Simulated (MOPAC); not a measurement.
**CH8AlN (SMILES C[NH2+][AlH3-]) at AM1**

Aim: the vertical ionisation energy of CH8AlN at AM1, from 2 runs. 

Program for the calculation: MOPAC 23.2.5.

10 further runs of the same task are left out: 2 that didn't finish, 8 set aside as unsound or not needed.

### 1 The molecule

CH8AlN has 11 atoms, charge 0, and is taken as a singlet. SMILES: `C[NH2+][AlH3-]`. The shape was relaxed beforehand at AM1.

Bond lengths: C1–N2 1.461 Å, N2–Al3 1.820 Å, C1–H4 1.123 Å, C1–H5 1.124 Å, C1–H6 1.124 Å, N2–H7 1.016 Å, N2–H8 1.016 Å, Al3–H9 1.456 Å, Al3–H10 1.455 Å, Al3–H11 1.455 Å. Some angles: C1–N2–Al3 109.8°, C1–N2–H7 109.3°, C1–N2–H8 109.3°, Al3–N2–H7 110.5°, Al3–N2–H8 110.5°, N2–C1–H4 111.1°, N2–C1–H5 109.3°, N2–C1–H6 109.3°, N2–Al3–H9 105.5°, N2–Al3–H10 106.9°.

### 2 Vibrational wavenumbers at AM1

ch8aln.mop reads:

```
AM1 FORCE THERMO(200,600,200) THREADS=1 AUX(PRECISION=6)
CH8AlN

C 1.145315 1 0.115572 1 -0.597318 1
N 0.335678 1 -0.211420 1 0.574265 1
Al -1.426373 1 0.043974 1 0.196518 1
H 2.238602 1 -0.033633 1 -0.387839 1
H 0.839319 1 -0.542455 1 -1.455483 1
H 0.965961 1 1.187035 1 -0.885298 1
H 0.621212 1 0.373784 1 1.354697 1
H 0.506184 1 -1.176852 1 0.842402 1
H -2.141477 1 -0.305688 1 1.415872 1
H -1.585915 1 1.447857 1 -0.152224 1
H -1.755710 1 -0.843663 1 -0.908715 1
```

The run is started by

```
$ mopac ch8aln.mop
```

ch8aln.out:

```text
MOPAC v23.2.5
AM1 CALCULATION RESULTS
[...]
           Empirical Formula: C H8 N Al  =    11 atoms
      MOLECULAR POINT GROUP   :   Cs
[...]
 DIPOLE           X         Y         Z       TOTAL
 POINT-CHG.    -2.609    -4.742    -0.000     5.412
 HYBRID        -0.194    -1.310     0.000     1.324
 SUM           -2.803    -6.052     0.000     6.669
          GRADIENT NORM =   0.07080
[...]
          ZERO POINT ENERGY      56.533 KCAL/MOL
[...]
 FREQUENCY            69.15         C  1 -- N  2         +15.8% (535.4%)      0.0%
[...]
 FREQUENCY           168.76         C  1 -- H  4         +27.2% (340.5%)      0.0%
[...]
 FREQUENCY          3010.29         C  1 -- H  4         +66.9% ( 84.7%)     99.3%
[...]
 FREQUENCY          3095.53         C  1 -- H  5         +34.5% ( 56.7%)     96.6%
[...]
 FREQUENCY          3313.55         N  2 -- H  8         +49.2% ( 72.3%)     97.5%
[...]
 FREQUENCY          3394.00         N  2 -- H  8         +49.6% ( 69.3%)     97.5%
[...]
   TEMP. (K)   PARTITION FUNCTION   H.O.F.    ENTHALPY  HEAT CAPACITY ENTROPY
                                   KCAL/MOL   CAL/MOLE    CAL/K/MOL  CAL/K/MOL
 298.00  VIB.     0.1123D+02                  1693.3425    12.2641    10.4877
         ROT.     0.3468D+05                   888.2803     2.9808    23.7548
         INT.     0.3893D+06                  2581.6228    15.2449    34.2425
         TRA.     0.4613D+27                  1480.4672     4.9680    38.2454
         TOT.                      -29.392    4062.0900    20.2129    72.4880
 200.00  VIB.     0.4476D+01                   733.4715     7.4510     6.6457
         ROT.     0.1907D+05                   596.1613     2.9808    22.5661
[...]
           FORCE CONSTANT IN CARTESIAN COORDINATES (Millidynes/A)
    ATOM   CHEMICAL       X               Y               Z
   NUMBER   SYMBOL  FORCE CONSTANT  FORCE CONSTANT  FORCE CONSTANT
      1       C        9.337765        8.107782        8.269464
      2       N        9.922878        8.016640        9.463543
      3      Al        3.777688        4.671897        3.732302
      4       H        1.387536        4.556854        0.628334
      5       H        1.311441        1.651960        3.612044
      6       H        1.311360        1.651833        3.612252
      7       H        1.614382        2.171063        4.436741
      8       H        1.614289        2.170907        4.436990
      9       H        2.234363        0.271221        0.222713
     10       H        0.462670        0.672187        1.599742
[...]
 * JOB ENDED NORMALLY *
[...]
```

Wall time 0.12 s (1 thread of AMD EPYC 9R14 (Zen 4), shared host).

### 3 The doublet cation: a single-point energy at AM1

job.mop reads:

```
AM1 DISP UHF CHARGE=1 1SCF THREADS=1 AUX(PRECISION=6)
CH8AlN, AM1

C      1.145315 1     0.115572 1    -0.597318 1
N      0.335678 1    -0.211420 1     0.574265 1
Al    -1.426373 1     0.043974 1     0.196518 1
H      2.238602 1    -0.033633 1    -0.387839 1
H      0.839319 1    -0.542455 1    -1.455483 1
H      0.965961 1     1.187035 1    -0.885298 1
H      0.621212 1     0.373784 1     1.354697 1
H      0.506184 1    -1.176852 1     0.842402 1
H     -2.141477 1    -0.305688 1     1.415872 1
H     -1.585915 1     1.447857 1    -0.152224 1
H     -1.755710 1    -0.843663 1    -0.908715 1
```

The run is started by

```
$ mopac job.mop
```

job.out, shortened:

```text
MOPAC v23.2.5
AM1 CALCULATION RESULTS
[...]
           Empirical Formula: C H8 N Al  =    11 atoms
      MOLECULAR POINT GROUP   :   Cs
[...]
     SCF FIELD WAS ACHIEVED
[...]
                              SUM =        197.68706 KCAL/MOL = FINAL HEAT OF FORMATION
          TOTAL ENERGY            =       -486.07575 EV
          ELECTRONIC ENERGY       =      -1567.88477 EV
          CORE-CORE REPULSION     =       1081.80902 EV
          COSMO AREA              =        110.44 SQUARE ANGSTROMS
          COSMO VOLUME            =         98.40 CUBIC ANGSTROMS
          IONIZATION POTENTIAL    =         15.683619 EV
          ALPHA SOMO LUMO (EV)    =        -16.211 -4.792
          BETA  SOMO LUMO (EV)    =        -15.684 -9.523
          NO. OF ALPHA ELECTRONS  =         10
          NO. OF BETA  ELECTRONS  =          9
          MOLECULAR WEIGHT        =         61.0624         POINT GROUP:  Cs
[...]
                             CARTESIAN COORDINATES
   1    C        1.145315000     0.115572000    -0.597318000
[...]
              NET ATOMIC CHARGES AND DIPOLE CONTRIBUTIONS
  ATOM NO.   TYPE          CHARGE      No. of ELECS.   s-Pop       p-Pop
    1          C          -0.193829        4.1938     1.24673     2.94710
    2          N          -0.191930        5.1919     1.47016     3.72177
    3         Al           0.293406        2.7066     1.03730     1.66930
    4          H           0.148958        0.8510     0.85104
    5          H           0.145591        0.8544     0.85441
    6          H           0.145614        0.8544     0.85439
    7          H           0.225917        0.7741     0.77408
    8          H           0.225904        0.7741     0.77410
    9          H           0.201122        0.7989     0.79888
   10          H          -0.000441        1.0004     1.00044
   11          H          -0.000312        1.0003     1.00031
 DIPOLE           X         Y         Z       TOTAL
 POINT-CHG.     0.239    -0.570     1.671     1.782
 HYBRID         0.924    -0.381     0.946     1.376
 SUM            1.163    -0.951     2.617     3.018
[...]
                    (S**2)  =    0.763902
[...]
 * JOB ENDED NORMALLY *
[...]
```

Run time: 0.04 s. Hardware: 1 thread of AMD EPYC 9R14 (Zen 4), shared host.

### 4 What came out

Level: AM1.

```
                                          quantity           value
                     run 2, AM1: heat of formation  -29.4 kcal/mol
            run 2, AM1: lowest harmonic wavenumber         69 cm⁻¹
           run 2, AM1: highest harmonic wavenumber       3394 cm⁻¹
                     run 2, AM1: zero-point energy    236.5 kJ/mol
                      doublet cation: total energy    -17.86295 Eh
        doublet cation: HOMO energy (over α and β)       -15.68 eV
        doublet cation: LUMO energy (over α and β)        -9.52 eV
                 doublet cation: heat of formation  197.7 kcal/mol
                              doublet cation: ⟨S²⟩           0.764
vertical ionisation energy (to the doublet cation)        9.847 eV
```

In words: Removing an electron at fixed nuclei costs 9.85 eV (227 kcal/mol). All 27 modes (run 2, AM1) are real, so the shape is a minimum at this level.
